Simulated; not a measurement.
in.yaml

```yaml
crystal:
  periodic: [false, false, false]
  atoms:
    - {symbol: V, position_ang: [0.000000, 0.000000, 2.952750]}
    - {symbol: O, position_ang: [0.000000, 0.000000, -0.609249]}
    - {symbol: H, position_ang: [0.000000, 0.780254, -1.171750]}
    - {symbol: H, position_ang: [0.000000, -0.780254, -1.171750]}
basis:
  gaussian: {orbitals: def2-SVP, point_charges: [{charge: -1.00, position_ang: [3.340, -0.434, 0.784]}]}
magnetization: {spin_polarized: false, initial_magnetization: 5}
correlation: {active_space: {ras: {orbitals: [4, 5, 36], electrons: 10, max_holes: 2, max_particles: 2}, fixed_orbitals: true}}
```

```sh
$ dft run in.yaml --threads 1 --pin off --events-out ev --progress --plain --max-ram 2393MiB
```

**Question.** What does the program do with this input?

**Answer.** Stopped by an error. The input was made wrong on purpose (electron count of the space is wrong), so the run isn't a sound calculation of what was asked.
```
585 factors; integrals over basis functions are off by at most 7.8e-4 eV
mean field evaluation 1: about -27717.9955 eV, gradient 3.1e1 eV
mean field evaluation 2: about -27718.0157 eV, gradient 3.1e1 eV
mean field evaluation 4: about -27719.8809 eV, gradient 4.9e0 eV
mean field evaluation 8: about -27720.0410 eV, gradient 1.0e0 eV
mean field evaluation 16: about -27720.0643 eV, gradient 1.5e-2 eV
mean field evaluation 32: about -27716.9877 eV, gradient 1.7e1 eV
mean field evaluation 64: about -27720.0644 eV, gradient 4.9e-2 eV
mean field evaluation 96: about -27718.1791 eV, gradient 4.7e0 eV
mean field evaluation 128: about -27720.0527 eV, gradient 1.2e-1 eV
mean field evaluation 160: about -27720.0544 eV, gradient 5.5e-1 eV
mean field evaluation 192: about -27720.0554 eV, gradient 3.3e-2 eV
mean field evaluation 224: about -27720.0595 eV, gradient 4.9e-2 eV
mean field -27720.06445579 eV, -1018.6935794156 hartree, gradient 7.4e-9 eV, S^2 8.750000; 13 other end points of the search recorded, 0 dependent functions left out
reference -27720.06445579 eV, -1018.6935794156 hartree; 19, 14 occupied and 36, 41 virtual orbitals, 585 factors
Error: 10 electrons in 45 orbitals form no window around the highest filled level of the reference
```

Timing: the calculation behind this (4 atoms in its input) lasted 6 s of wall time on one thread of Arm Neoverse V2. The host was shared, and the program was a development build.
